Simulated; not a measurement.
# Relative stability

The two ends of one reaction step of C₄H₇N, closed shell (PBE0-D4/def2-TZVP).

A:

| atom | x (Å) | y (Å) | z (Å) |
| --- | --- | --- | --- |
| H1 | -1.2833 | -1.4430 | -1.6337 |
| C2 | 0.7464 | -1.3458 | -0.0559 |
| C3 | -0.2458 | -0.4573 | -0.1938 |
| C4 | -0.2974 | 0.7936 | 0.5757 |
| C5 | 0.7537 | 1.5548 | 0.8571 |
| N6 | -1.3623 | -0.6656 | -0.9971 |
| H7 | 0.7816 | -2.2532 | -0.6479 |
| H8 | 1.5130 | -1.1987 | 0.6908 |
| H9 | -1.2879 | 1.0987 | 0.9078 |
| H10 | 0.6509 | 2.4569 | 1.4482 |
| H11 | 1.7460 | 1.2982 | 0.5029 |
| H12 | -1.7148 | 0.1613 | -1.4541 |

B:

| atom | x (Å) | y (Å) | z (Å) |
| --- | --- | --- | --- |
| H1 | 0.1376 | -2.2604 | -0.8449 |
| C2 | 0.4876 | -1.3634 | -0.3383 |
| C3 | -0.5891 | -0.3244 | -0.3770 |
| C4 | -0.3358 | 0.9815 | 0.2516 |
| C5 | 0.7902 | 1.3342 | 0.8633 |
| N6 | -1.6896 | -0.6065 | -0.9534 |
| H7 | 1.3953 | -1.0031 | -0.8301 |
| H8 | 0.7525 | -1.6122 | 0.6929 |
| H9 | -1.1585 | 1.6913 | 0.1914 |
| H10 | 0.9062 | 2.3169 | 1.3047 |
| H11 | 1.6336 | 0.6582 | 0.9454 |
| H12 | -2.3300 | 0.1878 | -0.9057 |

Basis: def2-TZVPP; cores frozen in the correlated methods. B3LYP uses VWN-RPA correlation.

(1) Which structure is lower at CCSD(T), and by how much? (An estimate is asked for; the value comes from the calculation.)

The T1 diagnostic stays at or below 0.012. The restricted Hartree–Fock reference is unstable towards an unrestricted one at one or more of these structures.

Answers

(1) By the calculation: B, by 0.265 eV (electronic energy, against the other). By their contacts, A is C₄H₇N (C=CC(=C)N) and B is C₄H₇N (C=CC(C)=N).

All methods give the same order:

| method | E(B) − E(A) (eV) |
| --- | --- |
| SPW92 | -0.088 |
| PBE-D4 | -0.187 |
| BLYP-D4 | -0.207 |
| r2SCAN-D4 | -0.199 |
| B97M-V | -0.251 |
| PBE0-D4 | -0.180 |
| B3LYP-D4 | -0.194 |
| r2SCAN0-D4 | -0.184 |
| BHLYP-D4 | -0.197 |
| CAM-B3LYP-D4 | -0.188 |
| wB97X-V | -0.236 |
| wB97M-V | -0.203 |
| B2PLYP | -0.221 |
| PBE-QIDH | -0.204 |
| RPA on PBE | -0.310 |
| HF | -0.257 |
| MP2 | -0.228 |
| CCSD | -0.258 |
| CCSD(T) | -0.265 |

For scale, one of the runs: CCSD(T)/def2-TZVPP, 253 basis functions (an equivalent command: `dft run in.yaml --threads 4`). Time: 2.4 min of wall clock on 4 CPU threads; the host was shared. Peak host memory: 5.9 GiB.
